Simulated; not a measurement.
The input, for the program:

```yaml
crystal:
  periodic: [false, false, false]
  atoms:
    - {symbol: B, position_ang: [0.000000, -0.701083, 1.973570]}
    - {symbol: Ge, position_ang: [0.000000, 0.230190, 0.016910]}
    - {symbol: N, position_ang: [0.000000, -0.642108, -1.443243]}
    - {symbol: H, position_ang: [0.000000, -0.146599, -2.331019]}
basis:
  gaussian: {orbitals: cc-pVDZ}
total_charge: 1
magnetization: {spin_polarized: true, initial_magnetization: 0}
correlation: {method: mp2, electrons: outside_noble_gas}
output: {forces: true}
```

```sh
$ dft run in.yaml --threads 1 --pin off --events-out ev --progress --plain --max-ram 2393MiB
```

**Question.** Roughly how long does this take on 1 thread of Intel Xeon 6975P-C, shared host, and how much host memory?

**Answer.** 9.5 s wall and 0.19 GiB.

```
642 factors; integrals over basis functions are off by at most 1.2e-3 eV
mean field evaluation 1: about -58613.8003 eV, gradient 5.1e1 eV
mean field evaluation 2: about -58613.8538 eV, gradient 5.0e1 eV
mean field evaluation 4: about -58626.7294 eV, gradient 1.0e1 eV
mean field evaluation 8: about -58628.5426 eV, gradient 1.9e-1 eV
mean field evaluation 16: about -58628.7411 eV, gradient 1.3e0 eV
mean field evaluation 32: about -58629.2124 eV, gradient 1.4e0 eV
mean field evaluation 64: about -58629.6288 eV, gradient 4.0e-1 eV
mean field evaluation 96: about -58619.2844 eV, gradient 1.3e1 eV
mean field evaluation 128: about -58629.7023 eV, gradient 2.2e-6 eV
mean field evaluation 160: about -58615.1621 eV, gradient 2.0e1 eV
mean field evaluation 192: about -58629.6555 eV, gradient 4.2e-1 eV
mean field evaluation 224: about -58628.9544 eV, gradient 1.8e0 eV
mean field evaluation 256: about -58629.4373 eV, gradient 1.9e-1 eV
mean field evaluation 288: about -58622.6514 eV, gradient 6.8e-1 eV
mean field evaluation 320: about -58629.7015 eV, gradient 1.0e-1 eV
mean field evaluation 352: about -58629.7023 eV, gradient 8.3e-6 eV
mean field -58629.70226528 eV, -2154.6018176095 hartree, gradient 8.3e-6 eV, S^2 1.344638; 18 other end points of the search recorded, 0 dependent functions left out
16 core orbitals not correlated: weight in the atoms' cores, before any rotation towards them, 0.994 or more for the frozen orbitals, at most 0.005 for the correlated occupied ones
reference -58629.70226528 eV, -2154.6018176095 hartree; 6, 6 occupied and 38, 38 virtual orbitals, 642 factors
second order -6.43922730 eV of doubles, -0.00000000 eV of singles
the calculation of the forces begins
Total energy: -58636.14149258 eV, -2154.8384548482 hartree
Atom 0 at     0.000000    -0.701083     1.973570 Å, force    -0.000000    -0.891474     1.396465 eV/Å
Atom 1 at     0.000000     0.230190     0.016910 Å, force     0.000000     0.545752    -1.627950 eV/Å
Atom 2 at     0.000000    -0.642108    -1.443243 Å, force    -0.000000     0.652724     1.188394 eV/Å
Atom 3 at     0.000000    -0.146599    -2.331019 Å, force    -0.000000    -0.307003    -0.956909 eV/Å
Dipole moment:    -0.000000     0.082560     0.717649 e Å
```

Forces (eV/Å):
```
B    0.000 -0.891  1.396
Ge   0.000  0.546 -1.628
N    0.000  0.653  1.188
H    0.000 -0.307 -0.957
```
